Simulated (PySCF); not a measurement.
One ligand changed at a time: Mo(CO)5L. Gas-phase values, no solvent. One relaxed conformer stands for each flexible species; it need not be the lowest. Multiplicities are imposed; where one is given, others were not computed. Strings in code marks are SMILES.

All values below come from PySCF 2.14.0 with PBE-D3(BJ)/def2-TZVP // BP86-D3(BJ)/def2-SVP. 

A: free ligand CS
B: L = CO ([Mo(CO)6])
C: L = C2H4 ([Mo(CO)5(C2H4)])
D: free ligand NH3 (`N`)
E: free ligand NCH
F: L = NH3

Problem. Which member has the lowest HOMO?

Solution. E (-8.92 eV); next is A (-7.41 eV).
